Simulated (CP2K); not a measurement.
# C3H8O2 (SMILES COCCO): revPBE-D3(BJ)/TZV2P-MOLOPT-PBE-GTH (core potential)

Aim: the energy change on altering one bond length of C3H8O2 at revPBE-D3(BJ)/TZV2P-MOLOPT-PBE-GTH (core potential), from 2 runs. 

Program for the calculation: CP2K 2026.2.

2 further runs of the same task are left out: 1 that didn't finish, 1 set aside as unsound or not needed.

## 1. The system as given

C3H8O2: 13 atoms, total charge 0, spin state singlet. SMILES: `COCCO`. The shape is that of a PBE0-D4/def2-TZVP optimisation. This is a higher conformer, about 14 kJ/mol above the lowest found by a separate search.

Bond lengths: C1–O2 1.400 Å, O2–C3 1.400 Å, C3–C4 1.514 Å, C4–O5 1.410 Å, C1–H6 1.090 Å, C1–H7 1.099 Å, C1–H8 1.099 Å, C3–H9 1.104 Å, C3–H10 1.100 Å, C4–H11 1.097 Å, C4–H12 1.092 Å, O5–H13 0.960 Å. Some angles: C1–O2–C3 112.6°, O2–C3–C4 108.4°, C3–C4–O5 111.7°, O2–C1–H6 107.6°, O2–C1–H7 111.5°, O2–C1–H8 111.5°, O2–C3–H9 110.5°, O2–C3–H10 111.2°, C4–C3–H9 109.9°, C4–C3–H10 109.6°.

## 2. The energy at revPBE-D3(BJ)/TZV2P-MOLOPT-PBE-GTH (core potential)

molecule.xyz

```xyz
13

C      1.500200     1.121600     0.970800
O      0.162300     0.848100     0.662000
C      0.024000    -0.208700    -0.245700
C     -1.449900    -0.403900    -0.532700
O     -1.668200    -1.449700    -1.452500
H      1.513200     1.951300     1.677800
H      1.992500     0.253600     1.431600
H      2.070300     1.406800     0.075800
H      0.451300    -1.136400     0.173800
H      0.558800     0.001400    -1.184200
H     -1.986600    -0.567200     0.410500
H     -1.854700     0.501700    -0.988300
H     -1.427800    -2.279900    -1.033700
```

run.inp

```
&GLOBAL
 PROJECT run
 RUN_TYPE ENERGY
 PRINT_LEVEL MEDIUM
&END GLOBAL

&FORCE_EVAL
 METHOD QUICKSTEP
 &DFT
  BASIS_SET_FILE_NAME BASIS_MOLOPT_UZH
  POTENTIAL_FILE_NAME POTENTIAL_UZH
  ! Quickstep
  &QS
   METHOD GPW
   EPS_DEFAULT 1.0E-10
  &END QS
  ! plane-wave cutoff in Ry
  &MGRID
   CUTOFF 400
   REL_CUTOFF 50
   NGRIDS 4
  &END MGRID
  ! isolated system
  &POISSON
   PERIODIC NONE
   POISSON_SOLVER MULTIPOLE
  &END POISSON
  &SCF
   SCF_GUESS ATOMIC
   EPS_SCF 1.0E-06
   MAX_SCF 100
   ADDED_MOS 3
   &DIAGONALIZATION
    ALGORITHM STANDARD
   &END DIAGONALIZATION
   &MIXING
    METHOD DIRECT_P_MIXING
    ALPHA 0.4
   &END MIXING
  &END SCF
  &XC
   &XC_FUNCTIONAL
    &PBE
     PARAMETRIZATION REVPBE
    &END PBE
   &END XC_FUNCTIONAL
   &VDW_POTENTIAL
    POTENTIAL_TYPE PAIR_POTENTIAL
    &PAIR_POTENTIAL
     TYPE DFTD3(BJ)
     PARAMETER_FILE_NAME dftd3.dat
     REFERENCE_FUNCTIONAL revPBE
     R_CUTOFF 15
    &END PAIR_POTENTIAL
   &END VDW_POTENTIAL
  &END XC
  ! extra output
  &PRINT
   &MOMENTS
    PERIODIC F
    REFERENCE COM
    MAX_MOMENT 1
   &END MOMENTS
   &MO ON
    ENERGIES T
    OCCUPATION_NUMBERS T
    NDIGITS 6
    &EACH
     QS_SCF 0
    &END EACH
    ADD_LAST NUMERIC
   &END MO
   &HIRSHFELD OFF
   &END HIRSHFELD
  &END PRINT
 &END DFT
 ! structure
 &SUBSYS
  ! vacuum box
  &CELL
   ABC 11.1 11.2 10.1
   PERIODIC NONE
  &END CELL
  &TOPOLOGY
   COORD_FILE_NAME molecule.xyz
   COORD_FILE_FORMAT XYZ
   &CENTER_COORDINATES
   &END CENTER_COORDINATES
  &END TOPOLOGY
  &KIND C
   BASIS_SET TZV2P-MOLOPT-PBE-GTH-q4
   POTENTIAL GTH-PBE-q4
  &END KIND
  &KIND O
   BASIS_SET TZV2P-MOLOPT-PBE-GTH-q6
   POTENTIAL GTH-PBE-q6
  &END KIND
  &KIND H
   BASIS_SET TZV2P-MOLOPT-PBE-GTH-q1
   POTENTIAL GTH-PBE-q1
  &END KIND
 &END SUBSYS
&END FORCE_EVAL
```

Started as:

```
$ OMP_NUM_THREADS=1 cp2k.psmp run.inp > run.out
```

What it wrote (excerpt; [...] marks lines left out):

```text
CP2K| version string:                                       CP2K version 2026.2
[...]
 GLOBAL| Method name                                                        CP2K
[...]
 GLOBAL| Run type                                                         ENERGY
[...]
 DFT| Spin restricted Kohn-Sham (RKS) calculation                            RKS
 DFT| Multiplicity                                                             1
[...]
 DFT| Charge                                                                   0
[...]
 FUNCTIONAL| PBE:
[...]
 QS| Method:                                                                 GPW
[...]
 QS| Density cutoff [a.u.]:                                                200.0
[...]
 QS| Relative density cutoff [a.u.]:                                        25.0
[...]
                             - Atoms:                                         13
[...]
                             - Spherical basis functions:                    257
[...]
 Number of electrons:                                                         32
[...]
     1 P_Mix/Diag. 0.40E+00    1.6     0.76967255       -53.5242345276 -5.35E+01
[...]
    14 DIIS/Diag.  0.12E-05    1.8     0.00000056       -53.9418020869 -1.98E-12
  *** SCF run converged in    14 steps ***
[...]
  Overlap energy of the core charge distribution:               0.00000190818401
  Self energy of the core charge distribution:               -134.32890994223416
  Core Hamiltonian energy:                                     40.58825456642681
  Hartree energy:                                              55.10160169167256
  Exchange-correlation energy:                                -15.28233744374139
  Dispersion energy:                                           -0.02041286721749
  Total energy:                                               -53.94180208690967
[...]
                     Mulliken Population Analysis
 #  Atom  Element  Kind  Atomic population                           Net charge
       1     C        1          3.715517                              0.284483
       2     O        2          6.563408                             -0.563408
       3     C        1          3.420936                              0.579064
       4     C        1          3.488720                              0.511280
       5     O        2          6.441544                             -0.441544
       6     H        3          0.987469                              0.012531
       7     H        3          1.050749                             -0.050749
       8     H        3          1.046880                             -0.046880
       9     H        3          1.129103                             -0.129103
      10     H        3          1.102898                             -0.102898
      11     H        3          1.074607                             -0.074607
      12     H        3          1.046517                             -0.046517
[...]
  Dipole moment [Debye]
    X=  0.1443213E+01 Y= -0.6765397E+00 Z=  0.1018570E+01  Total=      1.8915743
 ENERGY| Total FORCE_EVAL ( QS ) energy [hartree]            -53.941802086909668
[...]
```

It took 27 s on 1 thread of Arm Neoverse V1, shared host; peak memory 0.95 GiB.

## 3. The distorted shape at the same level

job.inp

```
&GLOBAL
    PROJECT job
    RUN_TYPE ENERGY
    PRINT_LEVEL MEDIUM
&END GLOBAL

&FORCE_EVAL
    METHOD Quickstep
    &DFT
        BASIS_SET_FILE_NAME BASIS_MOLOPT_UZH
        POTENTIAL_FILE_NAME POTENTIAL_UZH
        &QS
            METHOD GPW
            EPS_DEFAULT 1.0E-10
        &END QS
        &MGRID
            CUTOFF 400
            REL_CUTOFF 50
            NGRIDS 4
        &END MGRID
        &POISSON
            PERIODIC NONE
            POISSON_SOLVER MULTIPOLE
        &END POISSON
        &SCF
            SCF_GUESS ATOMIC
            EPS_SCF 1.0E-06
            MAX_SCF 40
            &OT
                MINIMIZER CG
                PRECONDITIONER FULL_SINGLE_INVERSE
            &END OT
            &OUTER_SCF
                EPS_SCF 1.0E-06
                MAX_SCF 10
            &END OUTER_SCF
        &END SCF
        &XC
            &XC_FUNCTIONAL
                &PBE
                    PARAMETRIZATION REVPBE
                &END PBE
            &END XC_FUNCTIONAL
            &VDW_POTENTIAL
                POTENTIAL_TYPE PAIR_POTENTIAL
                &PAIR_POTENTIAL
                    TYPE DFTD3(BJ)
                    PARAMETER_FILE_NAME dftd3.dat
                    REFERENCE_FUNCTIONAL revPBE
                    R_CUTOFF 15
                &END PAIR_POTENTIAL
            &END VDW_POTENTIAL
        &END XC
        &PRINT
            &MOMENTS
                PERIODIC F
                REFERENCE COM
                MAX_MOMENT 1
            &END MOMENTS
            &MO_CUBES
                NLUMO 3
                NHOMO -1
                WRITE_CUBE F
            &END MO_CUBES
            &HIRSHFELD OFF
            &END HIRSHFELD
        &END PRINT
    &END DFT
    &SUBSYS
        &CELL
            ABC 11.1 11.8 10.6
            PERIODIC NONE
        &END CELL
        &COORD
            UNIT bohr
            C      2.9656360     3.1180028     2.6921586
            O      0.4373714     2.6011627     2.1086112
            C      0.0453534    -0.3943858    -0.4643057
            C     -2.7399139    -0.7632604    -1.0066571
            O     -3.1524411    -2.7395360    -2.7448272
            H      2.9902025     4.6859085     4.0281950
            H      3.8959482     1.4777205     3.5629444
            H      4.0429689     3.6569526     1.0008538
            H      0.8528334    -2.1474848     0.3284344
            H      1.0559790     0.0026456    -2.2378137
            H     -3.7541299    -1.0718527     0.7757326
            H     -3.5048750     0.9480756    -1.8676163
            H     -2.6981510    -4.3083866    -1.9534099
        &END COORD
        &TOPOLOGY
            &CENTER_COORDINATES
            &END CENTER_COORDINATES
        &END TOPOLOGY
        &KIND C
            BASIS_SET TZV2P-MOLOPT-PBE-GTH-q4
            POTENTIAL GTH-PBE-q4
        &END KIND
        &KIND O
            BASIS_SET TZV2P-MOLOPT-PBE-GTH-q6
            POTENTIAL GTH-PBE-q6
        &END KIND
        &KIND H
            BASIS_SET TZV2P-MOLOPT-PBE-GTH-q1
            POTENTIAL GTH-PBE-q1
        &END KIND
    &END SUBSYS
&END FORCE_EVAL
```

Started as:

```
$ OMP_NUM_THREADS=1 cp2k.psmp -i job.inp > job.out 2>&1
```

What it wrote (excerpt; [...] marks lines left out):

```text
CP2K| version string:                                       CP2K version 2026.2
[...]
 GLOBAL| Method name                                                        CP2K
[...]
 GLOBAL| Run type                                                         ENERGY
[...]
 DFT| Spin restricted Kohn-Sham (RKS) calculation                            RKS
 DFT| Multiplicity                                                             1
[...]
 DFT| Charge                                                                   0
[...]
 FUNCTIONAL| PBE:
[...]
 QS| Method:                                                                 GPW
[...]
 QS| Density cutoff [a.u.]:                                                200.0
[...]
 QS| Relative density cutoff [a.u.]:                                        25.0
[...]
                             - Atoms:                                         13
[...]
                             - Spherical basis functions:                    257
[...]
 Number of electrons:                                                         32
[...]
     1 OT CG       0.80E-01    1.6     0.09820703       -50.0717339959 -5.01E+01
[...]
    33 OT CG       0.12E+00    1.8     0.00000082       -53.8627292551 -2.57E-10
  *** SCF run converged in    33 steps ***
[...]
  Overlap energy of the core charge distribution:               0.00000190603421
  Self energy of the core charge distribution:               -134.32890994223416
  Core Hamiltonian energy:                                     40.03999537100140
  Hartree energy:                                              55.54254941221534
  Exchange-correlation energy:                                -15.09691461341226
  Dispersion energy:                                           -0.01945138867396
  Total energy:                                               -53.86272925506943
[...]
  Dipole moment [Debye]
    X=  0.9619099E+00 Y= -0.1914190E+01 Z= -0.2576390E-01  Total=      2.1424423
[...]
 HOMO - LUMO gap [eV] :    2.157588
 ENERGY| Total FORCE_EVAL ( QS ) energy [hartree]            -53.862729255069432
[...]
```

Run time: 92 s. Hardware: 1 thread of Arm Neoverse V1, shared host; peak memory 1 GiB.

## 4. Results

At revPBE-D3(BJ)/TZV2P-MOLOPT-PBE-GTH (core potential):

| quantity | value |
| --- | --- |
| first shape: total energy | -53.94180 Eh |
| first shape: dipole moment | 1.89 D |
| first shape: HOMO energy | -5.91 eV |
| first shape: LUMO energy | 0.40 eV |
| first shape: HOMO–LUMO gap | 6.30 eV |
| first shape: dispersion energy | -53.59 kJ/mol |
| distorted shape: total energy | -53.86273 Eh |
| distorted shape: dipole moment | 2.14 D |
| distorted shape: HOMO energy | -5.31 eV |
| distorted shape: LUMO energy | -3.15 eV |
| distorted shape: HOMO–LUMO gap | 2.16 eV |
| distorted shape: dispersion energy | -51.07 kJ/mol |
| energy change with the O2–C3 bond stretched from 1.400 to 2.100 Å | 2.152 eV |

In words: One bond (distorted shape) is far stretched, which a spin-restricted single reference describes badly; a broken-symmetry solution may lie lower. With the O2–C3 bond stretched from 1.400 to 2.100 Å the energy rises by 2.15 eV (208 kJ/mol). The first shape isn't relaxed at this level, so the change isn't measured from a minimum. A restricted reference can't describe the breaking bond well at this length.
